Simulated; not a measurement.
Molecular dynamics of BH$_{3}$

The input (input.yaml):

```yaml
crystal:
  periodic: [false, false, false]
  atoms:
    - { symbol: B, position_ang: [0.014089, -0.015392, -0.004578] }
    - { symbol: H, position_ang: [0.991773, 0.386509, 0.574176] }
    - { symbol: H, position_ang: [-0.27978, -1.183107, 0.042758] }
    - { symbol: H, position_ang: [-0.670583, 0.751689, -0.632656] }
basis:
  gaussian: { orbitals: def2-SVP }
hamiltonian:
  xc: b3lyp
md:
  timestep: 0.5
  n_steps: 600
  ensemble: nve
  temperature: 100.0
  initial_velocities: maxwell_boltzmann
  seed: 513224
scf:
  lower_state_search: "off"
```

Launched with:

```bash
$ dft run input.yaml --threads 1 --pin off --max-ram 2048MiB --backend cpu --events-out ev --progress --plain --runs-dir out
```

It starts from a relaxed structure.

Output, in part (step lines, the closing report, with atoms numbered from 0):

```
md step     0: t =     0.00 fs  T =   100.0 K  F+E_penalty+E_count = -723.54741529 eV  E_kin = 0.025852 eV  conserved = -723.52156329 eV  (9 SCF iters)
md step     1: t =     0.50 fs  T =    97.5 K  F+E_penalty+E_count = -723.54675946 eV  E_kin = 0.025203 eV  conserved = -723.52155639 eV  (11 SCF iters)
md step     2: t =     1.00 fs  T =    91.2 K  F+E_penalty+E_count = -723.54512088 eV  E_kin = 0.023580 eV  conserved = -723.52154106 eV  (11 SCF iters)
md step     3: t =     1.50 fs  T =    82.1 K  F+E_penalty+E_count = -723.54273734 eV  E_kin = 0.021217 eV  conserved = -723.52152074 eV  (11 SCF iters)
md step     4: t =     2.00 fs  T =    71.3 K  F+E_penalty+E_count = -723.53992737 eV  E_kin = 0.018428 eV  conserved = -723.52149941 eV  (11 SCF iters)
md step     5: t =     2.50 fs  T =    60.1 K  F+E_penalty+E_count = -723.53702702 eV  E_kin = 0.015546 eV  conserved = -723.52148081 eV  (11 SCF iters)
md step     6: t =     3.00 fs  T =    49.8 K  F+E_penalty+E_count = -723.53433068 eV  E_kin = 0.012863 eV  conserved = -723.52146773 eV  (10 SCF iters)
md step     7: t =     3.50 fs  T =    40.9 K  F+E_penalty+E_count = -723.53204592 eV  E_kin = 0.010584 eV  conserved = -723.52146170 eV  (10 SCF iters)
[... lines left out ...]
md step   597: t =   298.50 fs  T =    86.6 K  F+E_penalty+E_count = -723.54391048 eV  E_kin = 0.022378 eV  conserved = -723.52153212 eV  (11 SCF iters)
md step   598: t =   299.00 fs  T =    77.1 K  F+E_penalty+E_count = -723.54145214 eV  E_kin = 0.019941 eV  conserved = -723.52151105 eV  (11 SCF iters)
md step   599: t =   299.50 fs  T =    66.6 K  F+E_penalty+E_count = -723.53872056 eV  E_kin = 0.017230 eV  conserved = -723.52149040 eV  (10 SCF iters)
md step   600: t =   300.00 fs  T =    56.3 K  F+E_penalty+E_count = -723.53604106 eV  E_kin = 0.014567 eV  conserved = -723.52147436 eV  (10 SCF iters)
Total energy: -723.53621922 eV, -26.5894656257 hartree
Atom 0 at     0.013037    -0.011424    -0.003830 Å, force    -0.171322     0.051199    -0.242236 eV/Å
Atom 1 at     0.994903     0.343553     0.576117 Å, force     0.148512     0.280990     0.084305 eV/Å
Atom 2 at    -0.245243    -1.176602     0.033935 Å, force    -0.169502    -0.256683    -0.026714 eV/Å
Atom 3 at    -0.696964     0.745586    -0.633796 Å, force     0.192311    -0.075506     0.184645 eV/Å
Dipole moment:    -0.000151     0.002172     0.004276 e Å
```

The steps, from the saved trajectory:

```csv
time (fs),T (K),potential energy less start (eV),conserved less start (meV/atom)
0.0,100,0.000,0.00
10.0,33,0.017,0.03
20.0,18,0.021,0.02
30.0,79,0.005,0.01
40.0,66,0.009,0.02
50.0,15,0.022,0.02
60.0,53,0.012,0.02
70.0,81,0.005,0.01
80.0,36,0.017,0.01
90.0,17,0.022,0.03
100.0,95,0.001,0.00
110.0,53,0.012,0.02
120.0,5,0.025,0.03
130.0,73,0.007,0.01
140.0,78,0.006,0.02
150.0,18,0.021,0.02
160.0,39,0.016,0.02
170.0,83,0.004,0.02
180.0,49,0.013,0.01
190.0,13,0.023,0.03
200.0,72,0.007,0.02
210.0,79,0.005,0.00
220.0,4,0.025,0.03
230.0,56,0.011,0.01
240.0,84,0.004,0.01
250.0,29,0.019,0.02
260.0,29,0.018,0.02
270.0,80,0.005,0.01
280.0,58,0.011,0.01
290.0,15,0.022,0.02
300.0,56,0.011,0.02
```

The run went to its last step. The conserved energy stayed within 0.034 meV per atom of its start (net change 0.022 meV per atom), so the integration is sound. The temperature averaged 0.51 of the 100 K drawn at the start: a run that starts near a minimum puts about half its kinetic energy into the potential. A run of 0.3 ps of so small a system gives no equilibrium averages.

The same pairs are bonded in the first frame and the last. Pairs count as bonded within 1.25 times the sum of covalent radii (0.12 Å more for H–H).

Last frame:

```xyz
4
Properties=species:S:1:pos:R:3
B 0.013 -0.011 -0.004
H 0.995 0.344 0.576
H -0.245 -1.177 0.034
H -0.697 0.746 -0.634
```

The run took 2.2 min on 1 thread of Arm Neoverse V1 (shared host), peak memory 0.068 GiB.
